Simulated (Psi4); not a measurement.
**C2H3Cl2F (1,1-dichloro-1-fluoroethane): wB97M-V/6-31G(d) (spherical functions)**

Aim: the vertical ionisation energy of C2H3Cl2F (1,1-dichloro-1-fluoroethane) at wB97M-V/6-31G* (spherical functions), from 2 runs. Input form: a Python script.

The results are computed with Psi4 1.11.

2 further runs of the same task are left out: 2 set aside as unsound or not needed.

### Step 1. The structure to begin with

The species is C2H3Cl2F (8 atoms), meant as a singlet with charge 0. SMILES: `CC(F)(Cl)Cl`. The shape is that of a PBE0-D4/def2-TZVP optimisation.

Bond lengths: C1–C2 1.502 Å, C2–F3 1.348 Å, C2–Cl4 1.776 Å, C2–Cl5 1.776 Å, C1–H6 1.091 Å, C1–H7 1.091 Å, C1–H8 1.088 Å. Some angles: C1–C2–F3 110.1°, C1–C2–Cl4 111.1°, C1–C2–Cl5 111.1°, F3–C2–Cl4 107.6°, F3–C2–Cl5 107.6°, Cl4–C2–Cl5 109.3°, C2–C1–H6 108.9°, C2–C1–H7 108.9°, C2–C1–H8 110.1°, H6–C1–H7 109.8°.

### Step 2. The energy at wB97M-V/6-31G(d) (spherical functions)

calc.py

```python
import psi4

psi4.set_memory(1600000000)
psi4.set_num_threads(1)
psi4.core.set_output_file('output.dat', False)

mol = psi4.geometry("""
0 1
C
C 1 1.501941
F 2 1.348199 1 110.13502
Cl 2 1.776496 3 107.59323 1 -121.18366
Cl 2 1.776439 3 107.59345 1 121.18253
H 1 1.090507 2 108.85966 3 59.80096
H 1 1.090511 6 109.75259 2 119.05489
H 1 1.087994 6 109.60248 7 120.41117
symmetry c1
no_reorient
no_com
""")

options = {'basis': '6-31G*', 'puream': True, 'e_convergence': 1e-09, 'd_convergence': 1e-08, 'scf_type': 'pk', 'dft_radial_points': 99, 'dft_spherical_points': 590}
psi4.set_options(options)

e = psi4.energy("wb97m-v")
print(f'total energy {e:.8f} hartree = {e * 27.211386:.5f} eV')
```

Run with:

```bash
$ python calc.py
```

output.dat:

```text
[...]
  Running in c1 symmetry.
[...]
  Nuclear repulsion =  300.005223806169909
[...]
  Multiplicity = 1
[...]
  Nalpha       = 29
  Nbeta        = 29
[...]
    Number of basis functions: 84
[...]
   @RKS iter   1: -1097.99137478368334   -1.65434e-01   5.92793e-03 ADIIS/DIIS
[...]
   @RKS iter  12: -1098.10989481205456   -1.59162e-12   3.29535e-09 DIIS
[...]
    Orbital Energies [Eh]
    ---------------------
    Doubly Occupied:
       1A   -101.877375     2A   -101.877357     3A    -24.944647
       4A    -10.563023     5A    -10.376808     6A     -9.658093
       7A     -9.658058     8A     -7.363602     9A     -7.363585
      10A     -7.354040    11A     -7.354031    12A     -7.353893
      13A     -7.353887    14A     -1.384387    15A     -1.037186
      16A     -0.959675    17A     -0.887318    18A     -0.746880
      19A     -0.641687    20A     -0.633863    21A     -0.621052
      22A     -0.542184    23A     -0.530673    24A     -0.499786
      25A     -0.481714    26A     -0.445163    27A     -0.425868
      28A     -0.421686    29A     -0.406383
[...]
  @RKS Final Energy: -1098.10989481205456
   => Energetics <=
    Nuclear Repulsion Energy =            300.0052238061699086
    One-Electron Energy =               -2111.3653412453090823
    Two-Electron Energy =                 772.7579639658773658
    DFT Exchange-Correlation Energy =     -59.7413860865587267
    Empirical Dispersion Energy =           0.0000000000000000
    VV10 Nonlocal Energy =                  0.2336447477661257
    Total Energy =                      -1098.1098948120543355
[...]
 Multipole Moments:
 ------------------------------------------------------------------------------------
     Multipole            Electronic (a.u.)      Nuclear  (a.u.)        Total (a.u.)
 ------------------------------------------------------------------------------------
 L = 1.  Multiply by 2.5417464519 to convert [e a0] to [Debye]
 Dipole X            :         -0.0000614           -0.0000037           -0.0000650
 Dipole Y            :          0.2768306           -0.3077168           -0.0308862
 Dipole Z            :          6.0441100           -6.8527583           -0.8086483
 Magnitude           :                                                    0.8092380
[...]
```

Standard output:

```text
total energy -1098.10989481 hartree = -29881.09222 eV
```

It took 77 s on 1 thread of AMD EPYC 9R45 (Zen 5), shared host; peak memory 1.1 GiB.

### Step 3. The doublet cation at the same level

job.py

```python
import psi4

psi4.set_memory('1600 MB')
psi4.set_num_threads(1)
psi4.set_output_file('c2h3cl2f.out', False)

molecule = psi4.geometry("""
1 2
C     -0.133500    -0.505900     0.646300
C      0.199400     0.391300    -0.511300
F      1.523600     0.643200    -0.537400
Cl    -0.232400    -0.372700    -2.055900
Cl    -0.641100     1.950200    -0.373000
H      0.163400    -0.011800     1.572000
H      0.414900    -1.442000     0.535900
H     -1.202100    -0.709300     0.667600
units angstrom
symmetry c1
""")

psi4.set_options({
    'basis': '6-31G*',
    'reference': 'uks',
    'puream': True,
    'e_convergence': 1e-09,
    'd_convergence': 1e-08,
    'scf_type': 'pk',
    'dft_radial_points': 99,
    'dft_spherical_points': 590,
    'maxiter': 200,
})

e, wfn = psi4.energy("wb97m-v", return_wfn=True)
print(f'total energy {e:.8f} hartree = {e * 27.211386:.5f} eV')
```

Run with:

```bash
$ python job.py
```

c2h3cl2f.out:

```text
[...]
  Running in c1 symmetry.
[...]
  Nuclear repulsion =  300.005224811808034
[...]
  Multiplicity = 2
[...]
  Nalpha       = 29
  Nbeta        = 28
[...]
    Number of basis functions: 84
[...]
   @UKS iter   1: -1097.55441758223128    2.71524e-01   6.29515e-03 ADIIS/DIIS
[...]
   @UKS iter  19: -1097.68915077606948   -8.64020e-12   7.76894e-09 DIIS
[...]
   @S^2 Observed:                7.552954844E-01
[...]
    Orbital Energies [Eh]
    ---------------------
    Alpha Occupied:
       1A   -102.180122     2A   -102.180102     3A    -25.161104
       4A    -10.798216     5A    -10.566838     6A     -9.957203
       7A     -9.957168     8A     -7.664981     9A     -7.664956
      10A     -7.658333    11A     -7.658321    12A     -7.649868
      13A     -7.649857    14A     -1.599438    15A     -1.306281
      16A     -1.241973    17A     -1.102548    18A     -0.971591
      19A     -0.878632    20A     -0.871666    21A     -0.829958
      22A     -0.756355    23A     -0.750315    24A     -0.727471
      25A     -0.714965    26A     -0.694663    27A     -0.691293
      28A     -0.681290    29A     -0.676920
    Alpha Virtual:
[...]
  @UKS Final Energy: -1097.68915077606948
   => Energetics <=
    Nuclear Repulsion Energy =            300.0052248118080342
    One-Electron Energy =               -2096.6009296526071921
    Two-Electron Energy =                 758.2158028926613724
    DFT Exchange-Correlation Energy =     -59.5404145644854594
    Empirical Dispersion Energy =           0.0000000000000000
    VV10 Nonlocal Energy =                  0.2311657365536470
    Total Energy =                      -1097.6891507760692548
[...]
 Multipole Moments:
 ------------------------------------------------------------------------------------
     Multipole            Electronic (a.u.)      Nuclear  (a.u.)        Total (a.u.)
 ------------------------------------------------------------------------------------
 L = 1.  Multiply by 2.5417464519 to convert [e a0] to [Debye]
 Dipole X            :          0.5576891           -1.2219839           -0.6642948
 Dipole Y            :          3.7442406           -4.0997213           -0.3554807
 Dipole Z            :         -5.0330624            5.3622794            0.3292170
 Magnitude           :                                                    0.8222153
[...]
```

Standard output:

```text
total energy -1097.68915078 hartree = -29869.64319 eV
```

It took 2.4 min on 1 thread of AMD EPYC 9R45 (Zen 5), shared host; peak memory 1.1 GiB.

### Step 4. Results

At wB97M-V/6-31G* (spherical functions):

```
                                          quantity           value
                    singlet C2H3Cl2F: total energy  -1098.10989 Eh
                   singlet C2H3Cl2F: dipole moment          2.06 D
                     singlet C2H3Cl2F: HOMO energy       -11.06 eV
                     singlet C2H3Cl2F: LUMO energy         2.20 eV
                   singlet C2H3Cl2F: HOMO–LUMO gap        13.26 eV
                      doublet cation: total energy  -1097.68915 Eh
doublet cation: HOMO energy (highest over α and β)       -17.76 eV
 doublet cation: LUMO energy (lowest over α and β)       -11.83 eV
                              doublet cation: ⟨S²⟩           0.755
vertical ionisation energy (to the doublet cation)       11.449 eV
```

What this shows: The vertical ionisation energy comes to 11.45 eV (1105 kJ/mol). The negative HOMO energy of the first species, 11.06 eV, lies 0.39 eV below that difference.
